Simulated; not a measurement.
Input file:

```yaml
crystal:
  periodic: [false, false, false]
  atoms:
    - {symbol: C, position_ang: [-0.015433, -0.009008, 1.941690]}
    - {symbol: Al, position_ang: [-0.016266, -0.025151, 0.010487]}
    - {symbol: C, position_ang: [0.031698, 0.034159, -1.952177]}
basis:
  gaussian: {orbitals: cc-pVDZ}
magnetization: {spin_polarized: false, initial_magnetization: 1}
correlation: {method: bccd_t, electrons: outside_noble_gas}
```

```sh
$ dft run in.yaml --threads 1 --pin off --events-out ev --progress --plain --max-ram 2393MiB
```

(1) Roughly how long does this take on 1 thread of AMD EPYC 9R45, shared host, and how much host memory?

```
448 factors; integrals over basis functions are off by at most 5.6e-4 eV
mean field evaluation 1: about -8628.9189 eV, gradient 1.3e1 eV
mean field evaluation 2: about -8628.9205 eV, gradient 1.3e1 eV
mean field evaluation 4: about -8630.1684 eV, gradient 7.9e0 eV
mean field evaluation 8: about -8630.6789 eV, gradient 1.1e0 eV
mean field evaluation 16: about -8632.3918 eV, gradient 2.8e-3 eV
mean field evaluation 32: about -8632.3920 eV, gradient 1.3e-2 eV
mean field evaluation 64: about -8632.3926 eV, gradient 2.5e-3 eV
mean field evaluation 96: about -8630.6539 eV, gradient 4.7e-3 eV
mean field evaluation 128: about -8631.1571 eV, gradient 2.4e0 eV
mean field evaluation 160: about -8632.3268 eV, gradient 1.2e-2 eV
...
mean field -8632.39260663 eV, -317.2345770478 hartree, gradient 1.6e-10 eV, S^2 0.750000; 45 other end points of the search recorded, 0 dependent functions left out
...
determinant -8632.39260663 eV, -317.2345770478 hartree, with singles and doubles -8640.33985592 eV, -317.5266330722 hartree
determinant -8632.39184857 eV, -317.2345491896 hartree, with singles and doubles -8640.33951676 eV, -317.5266206085 hartree
determinant -8632.32635238 eV, -317.2321422488 hartree, with singles and doubles -8640.34242665 eV, -317.5267275449 hartree
determinant -8632.32552555 eV, -317.2321118637 hartree, with singles and doubles -8640.34206414 eV, -317.5267142231 hartree
determinant -8632.11325895 eV, -317.2243112100 hartree, with singles and doubles -8639.79646024 eV, -317.5066636495 hartree
determinant -8632.11272971 eV, -317.2242917605 hartree, with singles and doubles -8639.79628203 eV, -317.5066571002 hartree
determinant -8632.02924012 eV, -317.2212235748 hartree, with singles and doubles -8639.74823892 eV, -317.5048915487 hartree
determinant -8632.02865210 eV, -317.2212019655 hartree, with singles and doubles -8639.74800193 eV, -317.5048828394 hartree
determinant -8631.49590141 eV, -317.2016237389 hartree, with singles and doubles -8639.83040336 eV, -317.5079110362 hartree
determinant -8631.49542064 eV, -317.2016060708 hartree, with singles and doubles -8639.83030911 eV, -317.5079075726 hartree
determinant -8631.29051824 eV, -317.1940760463 hartree, with singles and doubles -8639.51341231 eV, -317.4962618299 hartree
determinant -8631.28941958 eV, -317.1940356716 hartree, with singles and doubles -8639.51254137 eV, -317.4962298234 hartree
determinant -8631.28410038 eV, -317.1938401946 hartree, with singles and doubles -8639.47410407 eV, -317.4948172786 hartree
determinant -8631.28311497 eV, -317.1938039811 hartree, with singles and doubles -8639.47341463 eV, -317.4947919422 hartree
determinant -8630.85970354 eV, -317.1782438983 hartree, with singles and doubles -8638.63522783 eV, -317.4639891455 hartree
determinant -8630.85951838 eV, -317.1782370939 hartree, with singles and doubles -8638.63559960 eV, -317.4640028079 hartree
determinant -8630.85642511 eV, -317.1781234180 hartree, with singles and doubles -8638.63360353 eV, -317.4639294535 hartree
determinant -8630.85627830 eV, -317.1781180229 hartree, with singles and doubles -8638.63400469 eV, -317.4639441958 hartree
determinant -8630.65387213 eV, -317.1706797334 hartree, with singles and doubles -8640.09722025 eV, -317.5177163758 hartree
determinant -8630.65288198 eV, -317.1706433462 hartree, with singles and doubles -8640.09804263 eV, -317.5177465979 hartree
determinant -8630.50304618 eV, -317.1651369820 hartree, with singles and doubles -8638.67622530 eV, -317.4654957748 hartree
determinant -8630.50277428 eV, -317.1651269898 hartree, with singles and doubles -8638.67581003 eV, -317.4654805137 hartree
determinant -8629.95937282 eV, -317.1451573547 hartree, with singles and doubles -8638.66911175 eV, -317.4652343565 hartree
determinant -8629.95904698 eV, -317.1451453803 hartree, with singles and doubles -8638.66954906 eV, -317.4652504276 hartree
determinant -8629.90328899 eV, -317.1430963119 hartree, with singles and doubles -8638.62659898 eV, -317.4636720412 hartree
determinant -8629.90300435 eV, -317.1430858516 hartree, with singles and doubles -8638.62705623 eV, -317.4636888447 hartree
determinant -8629.75593800 eV, -317.1376812627 hartree, with singles and doubles -8638.08036264 eV, -317.4435982259 hartree
determinant -8629.75588859 eV, -317.1376794469 hartree, with singles and doubles -8638.07975886 eV, -317.4435760372 hartree
determinant -8629.68860526 eV, -317.1352068302 hartree, with singles and doubles -8638.00424103 eV, -317.4408008082 hartree
determinant -8629.68853393 eV, -317.1352042089 hartree, with singles and doubles -8638.00347112 eV, -317.4407725146 hartree
determinant -8629.46258118 eV, -317.1269005987 hartree, with singles and doubles -8639.09888002 eV, -317.4810280491 hartree
determinant -8629.27700954 eV, -317.1200809666 hartree, with singles and doubles -8638.49495006 eV, -317.4588340326 hartree
determinant -8632.39260663 eV, -317.2345770478 hartree, with singles and doubles -8640.48928092 eV, -317.5321243400 hartree
determinant -8632.39184857 eV, -317.2345491896 hartree, with singles and doubles -8640.49018777 eV, -317.5321576658 hartree
determinant -8632.32635238 eV, -317.2321422488 hartree, with singles and doubles -8640.53594423 eV, -317.5338391850 hartree
determinant -8632.32552555 eV, -317.2321118637 hartree, with singles and doubles -8640.53848998 eV, -317.5339327393 hartree
determinant -8632.11325895 eV, -317.2243112100 hartree, with singles and doubles -8639.84771665 eV, -317.5085472879 hartree
determinant -8632.11272971 eV, -317.2242917605 hartree, with singles and doubles -8639.84751570 eV, -317.5085399030 hartree
determinant -8631.49590141 eV, -317.2016237389 hartree, with singles and doubles -8639.84214359 eV, -317.5083424817 hartree
determinant -8631.49542064 eV, -317.2016060708 hartree, with singles and doubles -8639.84195528 eV, -317.5083355615 hartree
determinant -8630.65387213 eV, -317.1706797334 hartree, with singles and doubles -8640.11237627 eV, -317.5182733493 hartree
determinant -8630.65288198 eV, -317.1706433462 hartree, with singles and doubles -8640.11214542 eV, -317.5182648660 hartree
...
unrestricted determinant -8635.70855164 eV, -317.3564357791 hartree, S^2 2.8793
7 core orbitals not correlated: weight in the atoms' cores, before any rotation towards them, 1.000 or more for the frozen orbitals, at most 0.000 for the correlated occupied ones
reference -8630.65387213 eV, -317.1706797334 hartree; 6, 5 occupied and 33, 34 virtual orbitals, 448 factors
second order -9.09899075 eV of doubles, -0.01951733 eV of singles
...
cycle  62  -9.26361179 eV  change   -1.2e-6 eV  update   1.5e-5
cycle  63  -9.26361355 eV  change   -1.8e-6 eV  update   1.5e-5
cycle  64  -9.26360899 eV  change    4.6e-6 eV  update   1.5e-5
cycle  65  -9.26360777 eV  change    1.2e-6 eV  update   1.5e-5
cycle  66  -9.26358876 eV  change    1.9e-5 eV  update   1.4e-5
cycle  67  -9.26358622 eV  change    2.5e-6 eV  update   1.2e-5
cycle  68  -9.26358426 eV  change    2.0e-6 eV  update   1.1e-5
cycle  69  -9.26359556 eV  change   -1.1e-5 eV  update   1.1e-5
cycle  70  -9.26361003 eV  change   -1.4e-5 eV  update   9.1e-6
cycle  71  -9.26360767 eV  change    2.4e-6 eV  update   7.7e-6
perturbative correction -1.40300554 eV, -0.0515595024 hartree
WARN: the results are in doubt because among natural orbitals full CI differs from the method by -0.188 eV
Total energy: -8641.32048534 eV, -317.5626705388 hartree
In doubt: among natural orbitals full CI differs from the method by -0.188 eV
```

The determinant lies 1.74 eV above the lowest one of its kind in the log. The singles that turn the determinant into the Brueckner one have T1 = 0.079.

Results:

(1) 26 s wall and 0.21 GiB.
